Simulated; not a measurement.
**Structure relaxation of HfTi2**

The calculation used an electronic-structure code, DFT PBE, scalar-relativistic, plane waves, PAW. Cutoff 420 eV, Γ-centred k mesh, Gaussian smearing, no spin polarisation in the final step.

HfTi2 was placed on the MoSi2 (C11b) structure type (I4/mmm, No. 139), with Hf in place of Mo, Ti in place of Si, at a guessed volume.

```
CELL_PARAMETERS angstrom
-1.68447 1.68447 4.13221
1.68447 -1.68447 4.13221
1.68447 1.68447 -4.13221
ATOMIC_POSITIONS crystal
Hf 0.00000 0.00000 0.00000
Ti 0.66500 0.66500 0.00000
Ti 0.33500 0.33500 0.00000
```

Cell and atoms relax at zero pressure; the relaxation can't lower the symmetry of the start. After a coarse first stage the cell is made exact in the group found at 0.06 Å.

Energies over the elements count from the elements' standard structures at the same level, with no empirical corrections.

**Question.** Which crystal results?

**Answer.** It keeps I4/mmm (No. 139). The result has the MoSi2 (C11b) structure. Conventional cell: a = 3.453 Å, c = 9.602 Å. Hf has 10 Ti at 3.00–3.04 Å and 4 Hf at 3.45 Å; Ti has 4 Ti at 2.72 Å and 5 Hf at 3.00–3.04 Å.

```
Hf Ti
1.0
    -1.72646    1.72646    4.80114
     1.72646   -1.72646    4.80114
     1.72646    1.72646   -4.80114
Hf Ti
1 2
Direct
  0.00000 0.00000 0.00000
  0.68793 0.68793 0.00000
  0.31207 0.31207 0.00000
```

**Question.** What are its volume, energy, density and gap?

**Answer.** The volume per atom is 19.08 Å³, the density is 7.95 g/cm³ and the energy over the elements is 0.09 eV/atom. The gap on the 18×18×18 mesh is 0 eV (a metal).

The final run used a 18×18×18 mesh on its 3-atom cell and 0.10 eV smearing. The k mesh leaves about 4 meV/atom of noise in metals. Spin–orbit coupling is left out. A structure relaxed within its symmetry needn't be a true minimum.

Cost: 3 runs of about 2.3 core-minutes in all, on AMD EPYC 9R45 (Zen 5) (shared hosts).